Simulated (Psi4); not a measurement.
# B3LYP/cc-pVTZ run of ClHMgS (SMILES [SH][Mg][Cl])

Aim: the vertical singlet–triplet gap of ClHMgS at B3LYP/cc-pVTZ, from 2 runs. 

The results are computed with Psi4 1.11.

### Step 1. Starting point

ClHMgS has 4 atoms, charge 0, and is taken as a singlet. As SMILES, `[SH][Mg][Cl]`. The shape is that of a PBE0-D4/def2-TZVP optimisation.

Bond lengths: S1–Mg2 2.277 Å, Mg2–Cl3 2.177 Å, S1–H4 1.345 Å. Angles: S1–Mg2–Cl3 179.3°, Mg2–S1–H4 92.5°.

### Step 2. Energy and forces at B3LYP/cc-pVTZ

File input.json:

```json
{
 "schema_name": "qcschema_input",
 "schema_version": 1,
 "molecule": {
  "schema_name": "qcschema_molecule",
  "schema_version": 2,
  "symbols": ["S", "Mg", "Cl", "H"],
  "geometry": [-0.60433441, 2.97121639, -0.97188615, -0.45617989, -1.24003828, -0.10469083, -0.35791413, -5.27460356, 0.69636408, 1.52368617, 3.42947497, 0.34147351],
  "molecular_charge": 0,
  "molecular_multiplicity": 1,
  "fix_symmetry": "c1"
 },
 "driver": "gradient",
 "model": {
  "method": "b3lyp",
  "basis": "cc-pVTZ"
 },
 "keywords": {
  "puream": true,
  "e_convergence": 1e-09,
  "d_convergence": 1e-08,
  "scf_type": "pk",
  "dft_radial_points": 99,
  "dft_spherical_points": 590,
  "scf_properties": ["QUADRUPOLE", "MULLIKEN_CHARGES", "DIPOLE"]
 }
}
```

Run with:

```sh
$ psi4 --qcschema input.json -n 1 --memory 1600MB
```

stdout:

```text
Psi4 1.11 release

  ==> Input QCSchema <==

[... 23 lines left out ...]
                   'keywords': {'d_convergence': 1e-08,
[... 8 lines left out ...]
                   'protocols': {'error_correction': {'default_policy': True, 'policies': None},
[... 168 lines left out ...]
   @RKS iter SAD: -1058.81239943929359   -1.05881e+03   0.00000e+00
[... 2 lines left out ...]
   @RKS iter   3: -1059.28978917295353   -2.13160e-01   6.68871e-04 DIIS/ADIIS
[... 2 lines left out ...]
   @RKS iter   6: -1059.29407177225858   -2.53410e-06   8.69859e-06 DIIS
[... 2 lines left out ...]
   @RKS iter   9: -1059.29407239395255   -1.21395e-09   9.58242e-08 DIIS
[... 2 lines left out ...]
  Energy and wave function converged.
[... 35 lines left out ...]
    Nuclear Repulsion Energy =            137.0848318359410882
[... 2 lines left out ...]
    DFT Exchange-Correlation Energy =     -57.1117373821517091
[... 2 lines left out ...]
    Total Energy =                      -1059.2940723940428143
[... 16 lines left out ...]
 Dipole Z            :          0.2572556           -0.1790903            0.0781653
[... 60 lines left out ...]
  ==> DFT Potential <==

   => LibXC <=

    Version 7.1.2

   => Composite Functional: B3LYP <=

    B3LYP Hyb-GGA Exchange-Correlation Functional

    Deriv               =              1
    GGA                 =           TRUE
    Meta                =          FALSE

    Exchange Hybrid     =           TRUE
    MP2 Hybrid          =          FALSE

   => Exchange Functionals <=

    0.0800   Slater exchange
    0.7200         Becke 88

   => Exact (HF) Exchange <=

    0.2000               HF

   => Correlation Functionals <=

    0.1900   Vosko, Wilk & Nusair (VWN5_RPA)
    0.8100   Lee, Yang & Parr

   => LibXC Density Thresholds  <==

    XC_HYB_GGA_XC_B3LYP:  1.00E-15

   => Molecular Quadrature <=

    Radial Scheme          =       TREUTLER
    Pruning Scheme         =           NONE
    Nuclear Scheme         =       TREUTLER

    Blocking Scheme        =         OCTREE
    BS radius alpha        =              1
    Pruning alpha          =              1
    Radial Points          =             99
    Spherical Points       =            590
    Total Points           =         224620
    Total Blocks           =           1746
    Max Points             =            256
    Max Functions          =            116
    Weights Tolerance      =       1.00E-15

  -Total Gradient:
     Atom            X                  Y                   Z
    ------   -----------------  -----------------  -----------------
       1        0.001296473199    -0.001901256844     0.001196718332
       2        0.000065559602    -0.000236626490     0.000089926636
       3       -0.000055741885     0.002616275904    -0.000516450318
       4       -0.001306303580    -0.000476041739    -0.000770662746

	total time  =         47 seconds =       0.78 minutes

    Psi4 run time: 0:01:09.33
```

The result, in JSON:

```text
{
 "driver": "gradient",
 "model": {
  "method": "b3lyp",
  "basis": "cc-pVTZ"
 },
 "success": true,
 "return_result": [0.0012964731987285816, -0.0019012568438109417, 0.0011967183324859132, 6.555960233741494e-05, -0.00023662649040393294, 8.992663581595267e-05, -5.5741884792833395e-05, 0.0026162759044323913, -0.0005164503177350205, -0.001306303580188628, -0.00047604173884106815, -0.000770662746213055],
 "properties": {
  "calcinfo_nbasis": 116,
  "calcinfo_nmo": 116,
  "calcinfo_nalpha": 23,
  "calcinfo_nbeta": 23,
  "calcinfo_natom": 4,
  "nuclear_repulsion_energy": 137.0848318359411,
  "return_energy": -1059.2940723940428,
  "return_gradient": [0.0012964731987285816, -0.0019012568438109417, 0.0011967183324859132, 6.555960233741494e-05, -0.00023662649040393294, 8.992663581595267e-05, -5.5741884792833395e-05, 0.0026162759044323913, -0.0005164503177350205, -0.001306303580188628, -0.00047604173884106815, -0.000770662746213055],
  "scf_one_electron_energy": -1739.7279721429372,
  "scf_two_electron_energy": 600.4608052951052,
  "scf_xc_energy": -57.11173738215171,
  "scf_dipole_moment": [0.20105395007426874, 0.2973212956516953, 0.07816531673485516],
  "scf_total_energy": -1059.2940723940428,
  "scf_total_gradient": [0.0012964731987285816, -0.0019012568438109417, 0.0011967183324859132, 6.555960233741494e-05, -0.00023662649040393294, 8.992663581595267e-05, -5.5741884792833395e-05, 0.0026162759044323913, -0.0005164503177350205, -0.001306303580188628, -0.00047604173884106815, -0.000770662746213055],
  "scf_iterations": 11
 }
}
```

It took 70 s on 1 thread of Intel Xeon 6975P-C (Granite Rapids), shared host; peak memory 1 GiB.

### Step 3. The triplet: the energy at UB3LYP/cc-pVTZ

File clhmgs.xyz:

```xyz
4
ClHMgS
S     -0.319800     1.572300    -0.514300
Mg    -0.241400    -0.656200    -0.055400
Cl    -0.189400    -2.791200     0.368500
H      0.806300     1.814800     0.180700
```

File run.py:

```python
import psi4

psi4.set_memory('1600 MB')
psi4.set_num_threads(1)
psi4.core.set_output_file('clhmgs.out', False)

with open('clhmgs.xyz') as f:
    atoms = ''.join(f.readlines()[2:])
mol = psi4.geometry('0 3\n' + atoms + 'symmetry c1')

psi4.set_options({
    'basis': 'cc-pVTZ',
    'reference': 'uks',
    'puream': True,
    'e_convergence': 1e-09,
    'd_convergence': 1e-08,
    'scf_type': 'pk',
    'dft_radial_points': 99,
    'dft_spherical_points': 590,
    'maxiter': 200,
})

E, wfn = psi4.energy('b3lyp', return_wfn=True)
psi4.oeprop(wfn, 'LOWDIN_CHARGES', 'MAYER_INDICES', 'QUADRUPOLE')
print('E =', round(E, 9))
for k, v in sorted(psi4.core.scalar_variables().items()):
    print(f'{k:45s} {v:18.10f}')
```

Run with:

```sh
$ python run.py
```

clhmgs.out, cut to the lines that bear on the results:

```text
[...]
  Running in c1 symmetry.
[...]
  Nuclear repulsion =  137.084831854786188
[...]
   @UKS iter   1: -1059.00471326343086   -1.92314e-01   4.16170e-03 ADIIS/DIIS
[...]
   @UKS iter  13: -1059.13079242203003   -1.24451e-08   2.41392e-07 DIIS
[...]
```

The script printed:

```text
Memory set to   1.490 GiB by Python driver.
  Threads set to 1 by Python driver.
E = -1059.130792423
CURRENT ENERGY                                  -1059.1307924229
CURRENT REFERENCE ENERGY                        -1059.1307924229
DD SOLVATION ENERGY                                 0.0000000000
DFT FUNCTIONAL TOTAL ENERGY                     -1059.1307924229
DFT TOTAL ENERGY                                -1059.1307924229
DFT VV10 ENERGY                                     0.0000000000
DFT XC ENERGY                                     -57.0477974714
GRID ELECTRONS ALPHA                               23.9999996758
GRID ELECTRONS BETA                                21.9999997697
GRID ELECTRONS TOTAL                               45.9999994455
NUCLEAR REPULSION ENERGY                          137.0848318548
ONE-ELECTRON ENERGY                             -1738.4563950750
PCM POLARIZATION ENERGY                             0.0000000000
PE ENERGY                                           0.0000000000
SCF ITERATION ENERGY                            -1059.1307924229
SCF ITERATIONS                                     16.0000000000
SCF TOTAL ENERGY                                -1059.1307924229
TWO-ELECTRON ENERGY                               599.2885682688
XC GRID RADIAL POINTS                              99.0000000000
XC GRID SPHERICAL POINTS                          590.0000000000
XC GRID TOTAL POINTS                           224621.0000000000
```

It took 33 s on 1 thread of Intel Xeon 6975P-C (Granite Rapids), shared host; peak memory 1 GiB.

### Step 4. Summary of results

At B3LYP/cc-pVTZ:

| quantity | value |
| --- | --- |
| singlet: total energy | -1059.29407 Eh |
| singlet: dipole moment | 0.93 D |
| singlet: HOMO energy | -7.18 eV |
| singlet: LUMO energy | -1.88 eV |
| singlet: HOMO–LUMO gap | 5.30 eV |
| singlet: largest force on an atom | 0.137 eV/Å |
| triplet: total energy | -1059.13079 Eh |
| triplet: dipole moment | 4.86 D |
| triplet: HOMO energy (highest over α and β) | -3.55 eV |
| triplet: ⟨S²⟩ | 2.004 |
| vertical energy of the triplet above the singlet | 4.443 eV |

In words: At this shape the triplet lies 4.44 eV (102 kcal/mol) above the singlet.
